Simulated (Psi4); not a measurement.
# CH5Al (SMILES [CH3][AlH2]) in Psi4

Wanted: a single-point energy of CH5Al.

Program for the calculation: Psi4 1.11.

3 further runs of the same task are left out: 1 that didn't finish, 2 set aside as unsound or not needed.

**1. The system as given**

CH5Al has 7 atoms, charge 0, and is taken as a singlet. As SMILES, `[CH3][AlH2]`. Geometry: relaxed at PBE0-D4/def2-TZVP.

Bond lengths: C1–Al2 1.950 Å, C1–H3 1.093 Å, C1–H4 1.097 Å, C1–H5 1.093 Å, Al2–H6 1.590 Å, Al2–H7 1.590 Å. Angles: C1–Al2–H6 120.6°, C1–Al2–H7 120.6°, Al2–C1–H3 112.6°, Al2–C1–H4 109.5°, Al2–C1–H5 112.5°, H6–Al2–H7 118.8°, H3–C1–H4 106.7°, H3–C1–H5 108.6°, H4–C1–H5 106.6°.

**2. The job**

File ch5al.inp:

```
memory 1600 mb

molecule {
  C
  Al 1 1.950391
  H 1 1.092908 2 112.60892
  H 1 1.097108 3 106.67039 2 -120.17335
  H 1 1.09311 3 108.56039 4 -114.54577
  H 2 1.590162 1 120.64561 3 -28.39761
  H 2 1.590205 6 118.76014 1 178.69537
}

set {
  reference   rhf
  freeze_core true
  soscf       true
  scf_type    dfdirj+cosx
}

E, wfn = energy("aqcc/3-21G", return_wfn=True)
print_variables()
```

Started as:

```
$ psi4 -n 1 ch5al.inp ch5al.out
```

ch5al.out:

```text
Psi4 1.11 release

psi4.driver.p4util.exceptions.ValidationError: Method Second-order SCF: Requires support for non-symmetric density matrices.
     Please set SCF_TYPE to DF, DISK_DF, MEM_DF, CD, PK, DIRECT, or OUT_OF_CORE.

Printing out the relevant lines from the Psithon --> Python processed input file:
    core.IO.set_default_namespace("")
    core.set_global_option("REFERENCE", "rhf")
    core.set_global_option("FREEZE_CORE", "true")
    core.set_global_option("SOSCF", "true")
    core.set_global_option("SCF_TYPE", "dfdirj+cosx")
--> E, wfn = energy("aqcc/3-21G", return_wfn=True)
    print_variables()

!----------------------------------------------------------------------------------!
!                                                                                  !
!  Method Second-order SCF: Requires support for non-symmetric density matrices.   !
!      Please set SCF_TYPE to DF, DISK_DF, MEM_DF, CD, PK, DIRECT, or OUT_OF_CORE. !
!                                                                                  !
!----------------------------------------------------------------------------------!

    Psi4 run time: 0:00:00.04
```

Wall time 0.83 s (1 thread of Intel Xeon 6975P-C (Granite Rapids), shared host); peak memory 0.14 GiB.

**3. What went wrong**

The program refused the input.

The telling line is `psi4.driver.p4util.exceptions.ValidationError: Method Second-order SCF: Requires support for non-symmetric density matrices.`. To mend it: soscf at its default in place of yes. The program turns down these settings as typed.
